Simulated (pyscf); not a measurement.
Hydrogen shift: •H₂C–C(CH₃)=O → •H₂C–C(CH₃)=O

Gas phase, doublet surface, charge 0. Bonds broken: C1–H7. Bonds formed: C3–H7. Single points on ωB97X-D3(BJ)/def2-SVP structures (PySCF, gas phase).

Transition state (Å):

```xyz
9

C     -0.1672     0.4170     0.7008
C     -1.2352     0.3215    -0.3689
C     -0.3560    -0.3105    -1.4280
O     -2.3912     0.6422    -0.3759
H     -0.2596    -0.2648     1.5582
H      0.2016     1.4228     0.9482
H      0.5526    -0.1666    -0.3606
H     -0.5455    -1.3670    -1.6662
H     -0.0856     0.3159    -2.2901
```

One imaginary mode, 2285i cm⁻¹; descent along it reached the two sides named.

```csv
bond,change,reactant side (Å),saddle,product side
C1–H7,breaks,1.102,1.409,2.8
C3–H7,forms,2.8,1.409,1.102
```

Electronic energies relative to the reactant's lowest minimum found (kcal/mol):

```csv
level,barrier,reaction energy,reverse barrier
ωB97X-D3(BJ)/def2-TZVP,52.8,0.0,52.8
PBE/def2-TZVP,46.2,0.0,46.2
r²SCAN/def2-TZVP,50.7,0.0,50.7
B3LYP-D3(BJ)/def2-TZVP,52.1,0.0,52.1
PBE0-D3(BJ)/def2-TZVP,50.4,0.0,50.4
M06-2X/def2-TZVP,53.8,0.0,53.8
ωB97M-D3(BJ)/def2-TZVP,52.8,0.0,52.8
HF/def2-TZVP,66.8,0.0,66.8
```

With ωB97M-D3(BJ)/def2-TZVP energies and thermal terms (ideal gas, 1 atm, RRHO with modes under 100 cm⁻¹ raised to 100, one conformer, R ln 2 for chiral ones without a mode under 150 cm⁻¹), in kcal/mol:

```json
[
 {"T (K)": "298", "ΔH‡": "48.6", "ΔG‡": "48.9", "ΔH": "0.0", "ΔG": "0.0"},
 {"T (K)": "600", "ΔH‡": "48.6", "ΔG‡": "49.3", "ΔH": "0.0", "ΔG": "0.0"},
 {"T (K)": "900", "ΔH‡": "48.5", "ΔG‡": "49.6", "ΔH": "0.0", "ΔG": "0.0"},
 {"T (K)": "1200", "ΔH‡": "48.3", "ΔG‡": "50.0", "ΔH": "0.0", "ΔG": "0.0"}
]
```

From the product side, H₂C=C=O + CH₃• lies, by one bond made or cut, 18.6 kcal/mol under this saddle at ωB97M-D3(BJ)/def2-TZVP. The same reactants have a lower exit, to H₂C=C=O + CH₃• (no saddle counted: cutting one bond, which may have a small barrier of its own, costs +34.3 kcal/mol at ωB97M-D3(BJ)/def2-TZVP, against +52.8 kcal/mol here). This is the saddle that the search found; another between the same sides may lie lower.
